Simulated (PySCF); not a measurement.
Gas-phase reaction: 2 C₂H₂ (acetylene) + 2 O₂ ⇌ CH₃COOH + 2 CO

Energies from PySCF, thermal terms from the rigid-rotor harmonic-oscillator model, ideal gas at 1 bar. The comparison is the NASA 1993 polynomial table, which mixes measured and estimated data. † marks an energy on the PBE0/def2-TZVP geometry and frequencies; other levels use their own. 6-31G* has spherical d functions here. Open shells (unrestricted): O₂ (multiplicity 3); the rest are closed-shell singlets.

HF/6-31G* gives ΔH°(298 K) = -1076.4 kJ.

Q: What does r2SCAN/def2-TZVP† give, and where does the table lie?

A: r2SCAN/def2-TZVP†: -1034.3 kJ. Table: -1109.7 kJ.
